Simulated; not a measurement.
**One shape, several levels: [PH2]− (SMILES [PH2-])**

Wanted: a comparison of 6 runs (UHF/6-31G*, CAM-B3LYP/3-21G, BHLYP/6-31G*, HSE06/6-31G*, UPBE/6-31G*, RPA@PBE/6-31G*) of [PH2]−. 

Program for the calculation: unnamed code.

2 further runs of the same task are left out: 2 that didn't finish.

**1. The system as given**

[PH2]− has 3 atoms, charge -1, and is taken as a singlet. SMILES: `[PH2-]`. The H2–P1 distance was set to 1.681 Å, away from the relaxed value.

Bond lengths: P1–H3 1.345 Å. A long bond or contact: P1–H2 1.681 Å.

**2. The energy at UHF/6-31G(d) (spherical functions) (run 1)**

run.yaml reads:

```yaml
crystal:
  periodic: [false, false, false]
  atoms:
    - {symbol: P, position_ang: [0.597238, -0.614483, 0.265027]}
    - {symbol: H, position_ang: [0.105590, 0.990220, 0.165130]}
    - {symbol: H, position_ang: [-0.506182, -1.017553, -0.390203]}
basis:
  gaussian:
    orbitals: 6-31G_st_-spherical.json
total_charge: -1
magnetization:
  spin_polarized: true
hamiltonian:
  xc: hf
accuracy: high
```

The basis set 6-31G* is read from a file made from the Basis Set Exchange's data (not shown).

Started as:

```
dft run run.yaml --threads 1 --pin off --max-ram 2610MiB --events-out events.jsonl --progress --plain --runs-dir runs
```

Standard output:

```text
Warning: RAYON_NUM_THREADS=1 ignored (pool sized by the plan → 1); use --threads N
Functional definition: HF
  name "HF"
  exchange = exact_x
  correlation = 0
382 factors; integrals over basis functions are off by at most 3.4e-9 eV
mean field evaluation 1: about -9300.7508 eV, gradient 7.2e0 eV
mean field evaluation 2: about -9300.7691 eV, gradient 7.2e0 eV
mean field evaluation 4: about -9301.3175 eV, gradient 5.2e-1 eV
mean field evaluation 8: about -9301.3228 eV, gradient 4.3e-4 eV
mean field -9301.32276871 eV, -341.8173070870 hartree, gradient 2.8e-8 eV, S^2 0.000000; 0 other end points of the search recorded, 0 dependent functions left out
reference -9301.32276871 eV, -341.8173070870 hartree; 9, 9 occupied and 13, 13 virtual orbitals, 382 factors
Total energy: -9301.32276871 eV, -341.8173070870 hartree
```

Wall time 0.16 s (1 thread of Arm Neoverse V1, shared host).

**3. A single-point energy at CAM-B3LYP/3-21G (run 2)**

input.yaml reads:

```yaml
crystal:
  periodic: [false, false, false]
  atoms:
    - {symbol: P, position_ang: [0.597238, -0.614483, 0.265027]}
    - {symbol: H, position_ang: [0.105590, 0.990220, 0.165130]}
    - {symbol: H, position_ang: [-0.506182, -1.017553, -0.390203]}
basis:
  gaussian: {orbitals: 3-21G.json}
total_charge: -1
hamiltonian: {xc: {name: CAM-B3LYP}}
accuracy: high
```

The basis set 3-21G is read from a file made from the Basis Set Exchange's data (not shown).

Started as:

```
dft run input.yaml --threads 1 --pin off --max-ram 2610MiB --events-out events.jsonl --progress --plain --runs-dir runs
```

Standard output:

```text
Warning: RAYON_NUM_THREADS=1 ignored (pool sized by the plan → 1); use --threads N
Functional definition: CAM-B3LYP
  name "CAM-B3LYP"
  parameter alpha = 0.19
  parameter beta = 0.46
  parameter omega = 0.33/bohr
  parameter ac = 0.81
  exchange = (1 - alpha - beta)*b88_x + beta*b88_x_sr(omega) + alpha*exact_x + beta*exact_x_lr(omega)
  correlation = (1 - ac)*vwn5_c + ac*lyp_c
322 factors; integrals over basis functions are off by at most 2.2e-9 eV
139 factors; integrals over basis functions are off by at most 7.9e-10 eV
mean field evaluation 1: about -9272.2021 eV, gradient 6.7e0 eV
mean field evaluation 2: about -9272.4015 eV, gradient 1.4e0 eV
mean field evaluation 4: about -9272.3998 eV, gradient 3.1e-1 eV
mean field evaluation 8: about -9272.4002 eV, gradient 1.4e-3 eV
mean field evaluation 16: about -9272.4002 eV, gradient 5.3e-8 eV
mean field -9272.40017481 eV, -340.7544213657 hartree, gradient 5.3e-8 eV, S^2 0.000000; 0 other end points of the search recorded, 0 dependent functions left out
reference -9272.40018689 eV, -340.7544218098 hartree; 9, 9 occupied and 8, 8 virtual orbitals, 322 factors
Total energy: -9272.40018689 eV, -340.7544218098 hartree
```

Wall time 0.62 s (1 thread of Arm Neoverse V1, shared host).

Runs 3 to 5 aren't shown in full; the table further down has their settings and results.

**4. A single-point energy at RPA@PBE/6-31G(d) (spherical functions) (run 6)**

run.yaml: that of step 2 with these lines changed.

```diff
@@ -10,6 +10,7 @@
 total_charge: -1
-magnetization:
-  spin_polarized: true
 hamiltonian:
-  xc: hf
+  xc: pbe
+correlation:
+  method: rpa
+  frozen_orbitals: {H: 0, P: 5}
 accuracy: high
```

The basis set 6-31G* is read from a file made from the Basis Set Exchange's data (not shown).

Started as:

```
dft run run.yaml --threads 1 --pin off --max-ram 2610MiB --events-out events.jsonl --progress --plain --runs-dir runs
```

Standard output:

```text
Warning: RAYON_NUM_THREADS=1 ignored (pool sized by the plan → 1); use --threads N
Functional definition: PBE
  name "PBE"
  parameter kappa = 0.804
  parameter beta = 0.06672455060314922
  exchange = pbe_x(kappa = kappa, mu = beta*pi^2/3)
  correlation = pbe_c(beta = beta)
382 factors; integrals over basis functions are off by at most 3.4e-9 eV
mean field evaluation 1: about -9314.9141 eV, gradient 6.2e0 eV
mean field evaluation 2: about -9314.9067 eV, gradient 6.2e0 eV
mean field evaluation 4: about -9315.0189 eV, gradient 1.3e0 eV
mean field evaluation 8: about -9315.0267 eV, gradient 7.1e-3 eV
mean field evaluation 16: about -9315.0267 eV, gradient 1.6e-8 eV
mean field -9315.02672870 eV, -342.3209183277 hartree, gradient 1.6e-8 eV, S^2 0.000000; 0 other end points of the search recorded, 0 dependent functions left out
5 core orbitals not correlated: weight in the atoms' cores, before any rotation towards them, 1.000 or more for the frozen orbitals, at most 0.000 for the correlated occupied ones
reference -9301.12579676 eV, -341.8100685016 hartree; 4, 4 occupied and 13, 13 virtual orbitals, 382 factors
Total energy: -9306.59585965 eV, -342.0110896048 hartree
```

It took 0.93 s on 1 thread of Arm Neoverse V1, shared host.

**5. The series**

```
run                                 level  frozen core orbitals  energy (Eh)  wall time
  1      UHF/6-31G* (spherical functions)                     –  -341.817307     0.16 s
  2                       CAM-B3LYP/3-21G                     –  -340.754422     0.62 s
  3    BHLYP/6-31G* (spherical functions)                     –  -342.480079      0.7 s
  4    HSE06/6-31G* (spherical functions)                     –  -342.347033     0.83 s
  5     UPBE/6-31G* (spherical functions)                     –  -342.320918        1 s
  6  RPA@PBE/6-31G* (spherical functions)                     5  -342.011090     0.93 s
```

**6. Outcome**

| quantity | value |
| --- | --- |
| run 6: total energy | -342.01109 Eh |
| run 6: RPA correlation energy (valence) | -201.0 mEh |

**Reading.** Totals of different functionals can't be ranked against each other. All runs together took 4.2 s, the longest 1 s.
